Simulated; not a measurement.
Results of r²SCANh (plane waves, PAW) for InPS4 (I-4, No. 82).

Run with plane-wave cutoff 520 eV, 6×6×6 k mesh, Fermi–Dirac smearing 0.01 eV, scalar-relativistic PAW data made under PBE.

Cell (measured lattice):

```
InPS4
1.0
   -2.81150     2.81150     4.52900
    2.81150    -2.81150     4.52900
    2.81150     2.81150    -4.52900
S In P
4 1 1
Direct
  0.36910   0.43590   0.54460
  0.56410   0.10870   0.93320
  0.89130   0.82450   0.45540
  0.17550   0.63090   0.06680
  0.00000   0.00000   0.00000
  0.25000   0.75000   0.50000
```

Q: What does this level give for the band gap, smallest direct gap on the k points sampled and Γ–Γ gap?

A: 
band gap: 3.54 eV (on the SCF k mesh)
smallest direct gap on the k points sampled: 3.63 eV
Γ–Γ gap: 3.94 eV

Note: cell and atoms aren't relaxed at this level (largest force component 0.06 eV/Å, pressure 0.8 GPa).

Spin–orbit coupling is not included.

Computed values are for the static lattice.

Cost on a shared machine: about 10 core-minutes (a rough figure).
